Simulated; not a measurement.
C$_{4}$H$_{4}$N$_{2}$, SMILES `CC1=C=NC=N1`. Charge 0, multiplicity 1.

```xyz
10

C    -1.212   -0.351   -1.153
C    -0.081   -0.116   -0.242
C     1.221   -0.366   -0.113
N     2.108   -0.092    0.762
C     1.168    0.558    1.502
N    -0.074    0.563    0.966
H    -0.888   -0.921   -2.023
H    -1.631    0.598   -1.496
H    -2.003   -0.907   -0.647
H     1.393    1.033    2.444
```

(1) What are the harmonic wavenumbers in cm⁻¹ at PBE0-D4/def2-TZVP (finite differences of forces, unscaled)? (Estimate.)

(2) Is this a minimum?

(3) Give the ideal-gas thermochemistry at 298.15 K and 1 bar (rigid rotor, harmonic oscillator; point group Cs, symmetry number 1).

Results:

(1) The program gave: 68, 191, 264, 320, 578, 697, 781, 787, 895, 930, 1056, 1133, 1203, 1258, 1320, 1412, 1466, 1471, 1493, 1786, 3064, 3129, 3161, 3254.

(2) Yes, all 24 modes are real.

(3) Zero-point energy 189.7 kJ/mol; H(298) − E = 207.3 kJ/mol; entropy 316.9 J/(mol·K), of which translation 163.5, rotation 106.7, vibration 46.7; G(298) − E = 112.8 kJ/mol. Modes under 100 cm⁻¹ are hindered rotations or soft bends, so the harmonic entropy is rough.

Wall-clock times of runs on this molecule (10 atoms): PBE0-D4/def2-TZVP relaxation, 41 s; PBE0-D4/def2-TZVP vibrational analysis, 2 min. They ran on 4 threads of AMD EPYC 7B13. The hosts were shared with other jobs. The program was a development build.
